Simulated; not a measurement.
Surface energy of relaxed, unreconstructed slabs of bcc Mo (J/m²), each level at its own lattice constant:

```
face   atoms in the slab   LDA   PBE  PBEsol
-----  -----------------  ----  ----  ------
(100)                  8  3.67  3.21    3.55
(110)                  6  3.23  2.82    3.13
(111)                 18     ?  3.00    3.34
(211)                 12  3.36  2.92    3.26
```

Estimate the withheld value from the ratio of LDA and PBE on the other faces.

Ratios: (100) 1.143, (110) 1.145, (211) 1.151; mean 1.146. For the (111) face: 3.00 × 1.146 = 3.44 J/m². The run gives 3.45 J/m².

The lowest value belongs to the (110) face at every level.

The program's density-functional and Hartree–Fock values are scalar-relativistic unless marked +SOC, with PAW data made under PBE.

The program is a quantum-chemistry and plane-wave code.
